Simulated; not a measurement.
Elastic constant C11 of zinc-blende CdS (metastable phase) at several levels of theory

No measured value is used here.

| level (code) | value (GPa) | cell (Å³/atom) |
|---|---|---|
| LDA | 81.7 | 23.85 |
| PBE | … | 26.02 |
| PBEsol | 74.4 | 24.69 |
| r²SCAN | 72.8 | 25.38 |

Q: Some entries are withheld; supply them.

A: 
- PBE, value (GPa): 66.6

Each level is taken at its own relaxed cell. Cutoffs differ between the levels. The program's density-functional and Hartree–Fock values are scalar-relativistic unless marked +SOC, with PAW data made under PBE.
